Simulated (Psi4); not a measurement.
# C4H6O (trans-Crotonaldehyde): CCSD(T)/def2-SVP

What is the energy change on altering one bond length of C4H6O (trans-Crotonaldehyde) at CCSD(T)/def2-SVP? 

The results are computed with Psi4 1.11.

**1. The structure to begin with**

C4H6O has 11 atoms, charge 0, and is taken as a singlet. As SMILES, `C/C=C/C=O`. Geometry: relaxed at PBE0-D4/def2-TZVP. This is one conformer, not always the lowest.

Bond lengths: C1–C2 1.483 Å, C2–C3 1.334 Å, C3–C4 1.461 Å, C4–O5 1.206 Å, C1–H6 1.090 Å, C1–H7 1.095 Å, C1–H8 1.095 Å, C2–H9 1.090 Å, C3–H10 1.086 Å, C4–H11 1.113 Å. Some angles: C1–C2–C3 125.9°, C2–C3–C4 120.6°, C3–C4–O5 124.8°, C1–C2–H9 116.5°, C3–C2–H9 117.6°, C2–C1–H6 111.9°, C2–C1–H7 110.5°, C2–C1–H8 110.6°, C2–C3–H10 122.2°, C4–C3–H10 117.2°.

**2. The energy at CCSD(T)/def2-SVP**

File c4h6o.inp:

```
memory 1600 mb

molecule {
  0 1
  C     -0.432600     0.400540     1.653910
  C     -0.156130    -0.285030     0.368750
  C      0.273040     0.298030    -0.751310
  C      0.508950    -0.492070    -1.956960
  O      0.895640    -0.044370    -3.007470
  H     -0.242970     1.472560     1.592200
  H     -1.473330     0.245560     1.955970
  H      0.185400    -0.019180     2.454080
  H     -0.321000    -1.362490     0.346010
  H      0.461820     1.365990    -0.812910
  H      0.301180    -1.579560    -1.842250
  units angstrom
  symmetry c1
}

set {
  reference rhf
  puream true
  e_convergence 1e-09
  d_convergence 1e-08
  scf_type pk
  num_frozen_docc 5
}

energy_value, wavefunction = energy('ccsd(t)/def2-SVP', return_wfn=True)
```

Started as:

```bash
$ psi4 -i c4h6o.inp -o c4h6o.out -n 1
```

c4h6o.out, cut to the lines that bear on the results:

```text
[...]
  Running in c1 symmetry.
[...]
  Nuclear repulsion =  153.846570291356727
[...]
  Multiplicity = 1
[...]
  Nalpha       = 19
  Nbeta        = 19
[...]
    Number of basis functions: 100
[...]
   @RHF iter   1:  -229.49568013169906   -7.51351e-01   4.82064e-03 DIIS/ADIIS
[...]
   @RHF iter  13:  -229.63180780710499   -1.42109e-12   3.16461e-09 DIIS
[...]
    Orbital Energies [Eh]
    ---------------------
    Doubly Occupied:
       1A    -20.542067     2A    -11.330035     3A    -11.275374
       4A    -11.250701     5A    -11.242427     6A     -1.370574
       7A     -1.099721     8A     -0.979704     9A     -0.826202
      10A     -0.776579    11A     -0.680009    12A     -0.646862
      13A     -0.594634    14A     -0.593027    15A     -0.567988
      16A     -0.536651    17A     -0.532053    18A     -0.422359
      19A     -0.382445
[...]
  @RHF Final Energy:  -229.63180780710499
   => Energetics <=
    Nuclear Repulsion Energy =            153.8465702913567270
    One-Electron Energy =                -615.6579334346320138
    Two-Electron Energy =                 232.1795553361702957
    Total Energy =                       -229.6318078071049911
[...]
 Multipole Moments:
 ------------------------------------------------------------------------------------
     Multipole            Electronic (a.u.)      Nuclear  (a.u.)        Total (a.u.)
 ------------------------------------------------------------------------------------
 L = 1.  Multiply by 2.5417464519 to convert [e a0] to [Debye]
 Dipole X            :          1.7363170           -2.2661296           -0.5298126
 Dipole Y            :         -0.5591904            0.2378133           -0.3213771
 Dipole Z            :         -6.0817540            7.6762153            1.5944612
 Magnitude           :                                                    1.7106406
[...]
      * MP2 total energy                      = -230.346456205875256
[...]
      * CCSD total energy                     = -230.390414256001776
[...]
      * CCSD(T) total energy                  = -230.416952545758107
[...]
```

It took 93 s on 1 thread of Intel Xeon Platinum 8259CL at 2.50GHz (Skylake/Cascade Lake), shared host; peak memory 0.84 GiB.

**3. The distorted shape**

File input.dat:

```
memory 1600 MB

molecule {
  0 1
  C     -0.300708     1.262480     1.672101
  C     -0.024238     0.576910     0.386941
  C      0.404932     1.159970    -0.733119
  C      0.640842     0.369870    -1.938769
  O      1.027532     0.817570    -2.989279
  H     -0.111078     2.334500     1.610391
  H     -1.341438     1.107500     1.974161
  H      0.317292     0.842760     2.472271
  H     -0.321000    -1.362490     0.346010
  H      0.593712     2.227930    -0.794719
  H      0.433072    -0.717620    -1.824059
  symmetry c1
}

set basis def2-SVP
set reference rhf
set puream true
set e_convergence 1e-09
set d_convergence 1e-08
set scf_type pk
set num_frozen_docc 5

result, w = energy("ccsd(t)", return_wfn=True)
print_variables()
```

Started as:

```bash
$ psi4 -i input.dat -o output.dat -n 1
```

output.dat, cut to the lines that bear on the results:

```text
[...]
  Running in c1 symmetry.
[...]
  Nuclear repulsion =  151.340301147492028
[...]
  Multiplicity = 1
[...]
  Nalpha       = 19
  Nbeta        = 19
[...]
    Number of basis functions: 100
[...]
   @RHF iter   1:  -229.32137788951269   -9.25596e-01   4.98392e-03 DIIS/ADIIS
[...]
   @RHF iter  14:  -229.48271181737036   -2.47269e-12   5.36233e-09 DIIS
[...]
    Orbital Energies [Eh]
    ---------------------
    Doubly Occupied:
       1A    -20.546321     2A    -11.340656     3A    -11.333083
       4A    -11.265998     5A    -11.258823     6A     -1.374571
       7A     -1.102584     8A     -0.990894     9A     -0.827000
      10A     -0.753292    11A     -0.654287    12A     -0.649090
      13A     -0.604845    14A     -0.603060    15A     -0.579809
      16A     -0.540520    17A     -0.426871    18A     -0.409047
      19A     -0.395287
[...]
  @RHF Final Energy:  -229.48271181737036
   => Energetics <=
    Nuclear Repulsion Energy =            151.3403011474920277
    One-Electron Energy =                -610.3339474017960811
    Two-Electron Energy =                 229.5109344369336952
    Total Energy =                       -229.4827118173703582
[...]
 Multipole Moments:
 ------------------------------------------------------------------------------------
     Multipole            Electronic (a.u.)      Nuclear  (a.u.)        Total (a.u.)
 ------------------------------------------------------------------------------------
 L = 1.  Multiply by 2.5417464519 to convert [e a0] to [Debye]
 Dipole X            :          1.9253317           -2.3790905           -0.4537588
 Dipole Y            :          0.6091520           -0.5004085            0.1087435
 Dipole Z            :         -6.0911197            7.6606353            1.5695156
 Magnitude           :                                                    1.6374069
[...]
      * MP2 total energy                      = -230.215841991877824
[...]
      * CCSD total energy                     = -230.265704893104186
[...]
      * CCSD(T) total energy                  = -230.297144038860409
[...]
```

Wall time 1.7 min (1 thread of Intel Xeon Platinum 8259CL at 2.50GHz (Skylake/Cascade Lake), shared host); peak memory 0.84 GiB.

**4. Results**

At CCSD(T)/def2-SVP, 5 core orbitals frozen:

```
                                                         quantity          value
                                        first shape: total energy  -230.41695 Eh
                 first shape: HOMO energy (Hartree–Fock orbitals)      -10.41 eV
                 first shape: LUMO energy (Hartree–Fock orbitals)        2.60 eV
               first shape: HOMO–LUMO gap (Hartree–Fock orbitals)       13.00 eV
         first shape: correlation energy (5 core orbitals frozen)     -785.1 mEh
                                      first shape: (T) correction     -26.54 mEh
                                       first shape: T1 diagnostic          0.014
                                    distorted shape: total energy  -230.29714 Eh
             distorted shape: HOMO energy (Hartree–Fock orbitals)      -10.76 eV
             distorted shape: LUMO energy (Hartree–Fock orbitals)        1.29 eV
           distorted shape: HOMO–LUMO gap (Hartree–Fock orbitals)       12.05 eV
     distorted shape: correlation energy (5 core orbitals frozen)     -814.4 mEh
                                  distorted shape: (T) correction     -31.44 mEh
                                   distorted shape: T1 diagnostic          0.017
energy change with the C2–H9 bond stretched from 1.090 to 1.962 Å       3.260 eV
```

With the C2–H9 bond stretched from 1.090 to 1.962 Å the energy rises by 3.26 eV (75 kcal/mol). The first shape isn't relaxed at this level, so the change isn't measured from a minimum. A restricted reference can't describe the breaking bond well at this length. The triples (first shape) make up 3.4 % of the correlation energy. The triples (distorted shape) make up 3.9 % of the correlation energy.
